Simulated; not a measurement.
The first iterations of a band of AlH₅O (7 atoms, charge 0, multiplicity 1).

Theory: RKS revPBE-D4/def2-SVP.

```
movable images  : 5
climbing image  : yes
spring          : 5.0 eV/Å²
optimiser       : quadratic models (default)
start path      : through a guess of the saddle point
force threshold : 0.05 eV/Å
iteration limit : 60
end points      : relaxed
```

Image 0:

```xyz
7
Properties=species:S:1:pos:R:3
Al 0.046 0.054 0.091
H -0.065 0.641 1.594
H 1.419 0.269 -0.716
H -1.326 -0.096 -0.754
O 0.135 -1.941 0.664
H -0.648 -2.426 0.338
H 0.110 -2.025 1.638
```

Image 6:

```xyz
7
Properties=species:S:1:pos:R:3
Al 0.040 -0.543 -0.336
H -0.028 0.237 2.083
H 1.430 0.210 -0.520
H -1.393 0.139 -0.553
O 0.161 -2.240 0.001
H -0.625 -2.805 0.081
H 0.086 -0.523 2.098
```

| iteration | highest image above the first end (eV) | largest band force component (eV/Å) |
| --- | --- | --- |
| 1 | 1.610 | 3.877 |
| 2 | 0.705 | 2.196 |

Task: Does the band converge within its limit, and where does its top end?

Result: The run converged. It ended after 7 iterations with the highest image 0.506 eV above the first end. A vibrational analysis at the climbing image gives one clearly imaginary mode, 1045i cm⁻¹: a first-order saddle point. The orbitals stay closed-shell, which can raise the energy where a bond breaks towards radicals; this wasn't checked here.

Run time: 22 s on 1 thread of AMD EPYC 9R45 96-Core Processor (Zen 5), on a shared host, peak memory 0.12 GiB.
